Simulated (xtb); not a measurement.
# C3HF3 (3,3,3-trifluoroprop-1-yne) at GFN2-xTB

Aim: a structure relaxation of C3HF3 (3,3,3-trifluoroprop-1-yne). 

The results are computed with xtb 6.7.1 later snapshot.

1 further run of the same task is left out (set aside as unsound or not needed).

**1. The system as given**

The species is C3HF3 (7 atoms), meant as a singlet with charge 0. SMILES: `C#CC(F)(F)F`. All atoms were displaced at random from a relaxed shape. The run starts from this shape.

Bond lengths: C1–C2 1.262 Å, C2–C3 1.292 Å, C3–F4 1.353 Å, C3–F5 1.468 Å, C3–F6 1.294 Å, C1–H7 1.087 Å. Angles: C1–C2–C3 168.7°, C2–C3–F4 113.9°, C2–C3–F5 110.0°, C2–C3–F6 115.5°, F4–C3–F5 100.5°, F4–C3–F6 111.1°, F5–C3–F6 104.3°, C2–C1–H7 171.0°.

**2. A geometry optimisation at GFN2-xTB**

The input, xcontrol:

```
$opt
   engine=rf
$end
```

The input, struc.tmol:

```
$coord
      2.255539307831     -2.282392316062      0.180563331208  c
      0.673762952474     -0.522225814540     -0.117465375907  c
     -1.142641798516      1.106869282977     -0.019823227047  c
     -3.404832942306      0.178484632471     -0.763487148871  f
     -0.750693703008      3.078080398097     -1.930941051404  f
     -1.342707103330      2.335890462650      2.084311223678  f
      3.764958049876     -3.675403928830      0.177483077625  h
$end
```

Launch:

```bash
xtb --uhf 0 -o normal --gfn 2 -I xcontrol --parallel 1 -- struc.tmol > xtb.out
```

The program printed:

```text
* xtb version 6.7.1
[...]
          :  # basis functions                  25          :
[...]
          :  # electrons                        34          :
[...]
          :  Hamiltonian                  GFN2-xTB          :
[...]
          :  net charge                          0          :
          :  unpaired electrons                  0          :
[...]
   *** convergence criteria satisfied after 10 iterations ***
[...]
   *** GEOMETRY OPTIMIZATION CONVERGED AFTER 13 ITERATIONS ***
[...]
   *** convergence criteria satisfied after 3 iterations ***
[...]
         ::                     SUMMARY                     ::
         :::::::::::::::::::::::::::::::::::::::::::::::::::::
         :: total energy             -21.051141165475 Eh    ::
         :: gradient norm              0.000630131486 Eh/a0 ::
         :: HOMO-LUMO gap              6.951939319751 eV    ::
         ::.................................................::
         :: SCC energy               -21.241229234998 Eh    ::
         :: -> isotropic ES            0.044580653130 Eh    ::
         :: -> anisotropic ES          0.000982738906 Eh    ::
         :: -> anisotropic XC         -0.010875296689 Eh    ::
         :: -> dispersion             -0.003139123127 Eh    ::
         :: repulsion energy           0.190088069523 Eh    ::
         :: add. restraining           0.000000000000 Eh    ::
         :: total charge               0.000000000000 e     ::
         :::::::::::::::::::::::::::::::::::::::::::::::::::::
[...]
        17        2.0000           -0.4925701             -13.4035 (HOMO)
        18                         -0.2370910              -6.4516 (LUMO)
[...]
     #   Z          covCN         q      C6AA      α(0)
     1   6          1.909    -0.035    32.045     9.142
     2   6          1.969    -0.027    31.787     9.105
     3   6          3.331     0.514    16.988     6.539
     4   9          0.792    -0.195    11.185     3.951
     5   9          0.792    -0.195    11.188     3.951
     6   9          0.792    -0.196    11.189     3.951
     7   1          0.928     0.134     1.503     1.917
[...]
molecular dipole:
                 x           y           z       tot (Debye)
 q only:        0.885      -0.873       0.051
   full:        0.951      -0.938       0.055       3.397
molecular quadrupole (traceless):
[...]
          | TOTAL ENERGY              -21.051141165475 Eh   |
          | GRADIENT NORM               0.000630131486 Eh/α |
          | HOMO-LUMO GAP               6.951939319751 eV   |
           -------------------------------------------------
[...]
```

Standard error:

```text
normal termination of xtb
```

It took 0.046 s on 1 thread of Arm Neoverse V2, shared host.

Step by step:

| step | energy from the first frame kept (eV) |
| --- | --- |
| 0 | 0.0000 |
| 1 | -0.7836 |
| 2 | -0.9330 |
| 3 | -0.9786 |
| 4 | -0.9821 |
| 5 | -0.9861 |
| 6 | -0.9850 |
| 7 | -0.9891 |
| 8 | -0.9904 |
| 9 | -0.9931 |
| 10 | -0.9938 |
| 11 | -0.9941 |
| 12 | -0.9942 |

After the run. Bond lengths: C1–C2 1.196 Å, C2–C3 1.458 Å, C3–F4 1.341 Å, C3–F5 1.341 Å, C3–F6 1.342 Å, C1–H7 1.051 Å. Angles: C1–C2–C3 179.9°, C2–C3–F4 112.0°, C2–C3–F5 111.9°, C2–C3–F6 111.9°, F4–C3–F5 106.9°, F4–C3–F6 106.9°, F5–C3–F6 106.9°, C2–C1–H7 179.7°.

**3. Outcome**

Level: GFN2-xTB.

| quantity | value |
| --- | --- |
| total energy at the end | -21.05114 Eh |
| dipole moment | 3.40 D |
| HOMO energy | -13.40 eV |
| LUMO energy | -6.45 eV |
| HOMO–LUMO gap | 6.95 eV |
| dispersion energy | -8.24 kJ/mol |
| mean polarisability (D4 model) | 38.6 bohr³ |

What this shows: At the final geometry: Bond lengths: C1–C2 1.196 Å, C2–C3 1.458 Å, C3–F4 1.341 Å, C3–F5 1.341 Å, C3–F6 1.342 Å, C1–H7 1.051 Å. Angles: C1–C2–C3 179.9°, C2–C3–F4 112.0°, C2–C3–F5 111.9°, C2–C3–F6 111.9°, F4–C3–F5 106.9°, F4–C3–F6 106.9°, F5–C3–F6 106.9°, C2–C1–H7 179.7°. The optimisation took 13 steps and changed the energy by -0.994 eV.
